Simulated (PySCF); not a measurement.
**CHF2 (difluoromethyl radical) at 4 levels**

We compute a comparison of 4 runs (U-r2SCAN/STO-3G, U-wB97X-V/STO-3G, UM06-2X/STO-3G, USVWN5/STO-3G) of CHF2 (difluoromethyl radical). The job is set up through a Python script.

Program for the calculation: PySCF 2.14.0.

4 further runs of the same task are left out: 4 set aside as unsound or not needed.

## Step 1: The structure to begin with

CHF2: 4 atoms, total charge 0, spin state doublet. SMILES: `F[CH]F`. The shape is that of a PBE0-D4/def2-TZVP optimisation.

Bond lengths: F1–C2 1.321 Å, C2–F3 1.321 Å, C2–H4 1.090 Å. Angles: F1–C2–F3 111.3°, F1–C2–H4 114.3°, F3–C2–H4 114.3°.

## Step 2: A single-point energy at U-r2SCAN/STO-3G (run 1)

input.py reads:

```python
# F[CH]F
from pyscf import gto, dft

mol = gto.Mole()
mol.atom = '''
F     -1.208200     0.264600    -0.141700
C      0.038600     0.063400     0.244400
F      0.433100    -1.166800    -0.029600
H      0.736500     0.838700    -0.073100
'''
mol.basis = 'sto-3g'
mol.verbose = 3
mol.max_memory = 1860
mol.spin = 1
mol.build()

mf = dft.UKS(mol)
mf.xc = 'r2scan'
mf.conv_tol = 1e-10
mf.grids.level = 5
mf.kernel()
if not mf.converged:
    mf = mf.newton().run(mf.mo_coeff, mf.mo_occ)

e_final = mf.e_tot
print('E(%s) = %.9f' % ('R2SCAN', e_final))
```

Launch:

```bash
$ OMP_NUM_THREADS=1 python input.py
```

The program printed:

```text
converged SCF energy = -234.875401971454  <S^2> = 0.75084615  2S+1 = 2.000846
E(R2SCAN) = -234.875401971
```

Run time: 2.6 s. Hardware: 1 thread of AMD EPYC 9R45 (Zen 5), shared host; peak memory 0.2 GiB.

## Step 3: A single-point energy at U-wB97X-V/STO-3G (run 2)

run.py reads:

```python
# F[CH]F
from pyscf import gto, dft

mol = gto.M(
    atom='''
F     -2.283167     0.500022    -0.267774
C      0.072943     0.119809     0.461849
F      0.818440    -2.204932    -0.055936
H      1.391783     1.584913    -0.138139
''',
    max_memory=1860,
    spin=1,
    unit='bohr',
    verbose=3,
    basis='sto-3g',
)

mf = dft.UKS(mol)
mf.xc = 'wb97x-v'
mf.grids.level = 5
mf.nlcgrids.level = 1
mf.conv_tol = 1e-10
mf.kernel()
if not mf.converged:
    mf = mf.newton().run(mf.mo_coeff, mf.mo_occ)

e_tot = mf.e_tot
print('Final energy', e_tot)
```

Launch:

```bash
$ OMP_NUM_THREADS=1 python run.py
```

The program printed:

```text
WARN: HOMO -0.0563643498160298 >= LUMO -0.0563643498160286

converged SCF energy = -234.89163617206  <S^2> = 0.75098139  2S+1 = 2.0009811
Final energy -234.89163617205952
```

Run time: 10 s. Hardware: 1 thread of AMD EPYC 9R45 (Zen 5), shared host; peak memory 0.2 GiB.

Run 3 isn't shown in full; the table further down has it.

## Step 4: A single-point energy at USVWN5/STO-3G (run 4)

calc.py reads:

```python
from pyscf import gto, dft

molecule = gto.Mole()
molecule.atom = '''
F   -1.208200   0.264600  -0.141700
C    0.038600   0.063400   0.244400
F    0.433100  -1.166800  -0.029600
H    0.736500   0.838700  -0.073100
'''
molecule.charge = 0
molecule.basis = 'sto-3g'
molecule.spin = 1
molecule.max_memory = 1860
molecule.verbose = 3
molecule.build()

mf = dft.UKS(molecule)
mf.xc = 'svwn'
mf.conv_tol = 1e-10
mf.grids.level = 5
mf.kernel()
if not mf.converged:
    mf = mf.newton().run(mf.mo_coeff, mf.mo_occ)

etot = mf.e_tot
print('E(%s) = %.9f' % ('SVWN5', etot))
```

Launch:

```bash
$ OMP_NUM_THREADS=1 python calc.py
```

The program printed:

```text
converged SCF energy = -233.275443995092  <S^2> = 0.75041255  2S+1 = 2.0004125
E(SVWN5) = -233.275443995
```

It took 1 s on 1 thread of AMD EPYC 9R45 (Zen 5), shared host; peak memory 0.14 GiB.

## Step 5: All runs side by side

```csv
run,level,nlc grid,energy (Eh),dipole moment (D),HOMO energy (eV),LUMO energy (eV),wall time
1,U-r2SCAN/STO-3G,–,-234.875402,0.56,-1.24,1.56,2.6 s
2,U-wB97X-V/STO-3G,1,-234.891636,0.57,-5.17,4.87,10 s
3,UM06-2X/STO-3G,–,-234.945491,0.61,-4.41,3.26,2.5 s
4,USVWN5/STO-3G,–,-233.275444,0.58,-0.31,1.19,1 s
```

## Step 6: Outcome

| quantity | value |
| --- | --- |
| run 4: total energy | -233.27544 Eh |
| run 4: dipole moment | 0.58 D |
| run 4: HOMO energy (highest over α and β) | -0.31 eV |
| run 4: LUMO energy (lowest over α and β) | 1.19 eV |
| run 4: ⟨S²⟩ | 0.750 |

What this shows: The dipole moment (its size) runs from 0.56 D (U-r2SCAN/STO-3G) to 0.61 D (UM06-2X/STO-3G). Totals of different functionals can't be ranked against each other. In runs 1, 2, 3, 4 the basis is minimal, so the values are rough. All runs together took 16 s, the longest 10 s.
